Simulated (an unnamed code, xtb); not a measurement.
PBE against CCSD(T) for CH2, multiplicity 3. Each level is taken at its own relaxed geometries (xtb for GFN1-xTB, GFN2-xTB; the unnamed code for the rest; where no basis is named, def2-TZVP; correlated levels with the program's default frozen cores; DFT functionals carry a dispersion term only where D3 is named; B3LYP without a tag has the VWN-RPA local term).

The structure compared is the lowest at CCSD(T) among those that both levels reach and that pass the checks made (modes over 15 cm⁻¹, clear bonding, no singlet with degenerate open orbitals and, where defined, T1 under 0.022 for singlets or 0.03 for open shells and <S²> within 0.1 of the pure value). Its geometry at PBE:

```xyz
3

C     -0.0239     0.2727     0.0199
H     -0.9890    -0.2248    -0.0007
H      1.0129    -0.0478    -0.0192
```
Charge 0, spin multiplicity 3.

```csv
quantity,GFN1-xTB,GFN2-xTB,B3LYP/6-31G*,HF,PBE,CCSD(T)
mean C–H bond (Å),1.069,1.062,1.082,1.070,1.086,___
highest mode (cm⁻¹),3297,3297,3382,3476,3310,___
harmonic zero-point energy (kcal/mol),10.60,10.51,10.93,11.36,10.56,___
```

Estimate the withheld CCSD(T) values from the levels shown.


- mean C–H bond (Å), CCSD(T): 1.080
- highest mode (cm⁻¹), CCSD(T): 3364
- harmonic zero-point energy (kcal/mol), CCSD(T): 10.86

PBE − CCSD(T): mean C–H bond (Å) +0.006; highest mode (cm⁻¹) -54; harmonic zero-point energy (kcal/mol) -0.30.

The ab initio and DFT runs are unrestricted. Only some starts were tried; other isomers or loose complexes may lie lower. Modes are matched by rank, not by symmetry. 

CCSD(T) is a level with limits of its own, so these are differences from it and not errors. Differences are taken before rounding.
Like structures have the same bonds, angles within 12° and torsions within 30°; open shells and d-metal species must also agree within 0.045 Å and 12 % in the top mode, and such a diatomic may not be both longer by over 0.015 Å and stiffer by over 3 % at one level, to screen out the grossest mismatches of electronic state.
The multiplicity was held at 3; other spin states were not compared, and one may lie lower.
GFN1-xTB, GFN2-xTB: This xTB method has no spin polarisation; the multiplicity only sets the occupations.
Bonds are judged by distance (1.2 times the sum of covalent radii, 1.32 for bridging hydrogen, 1.5 where pieces are held stiffly; atoms across a flat four-ring of two O, N, S or halogen bridges, and doubly bridged s-block atoms, are not joined).
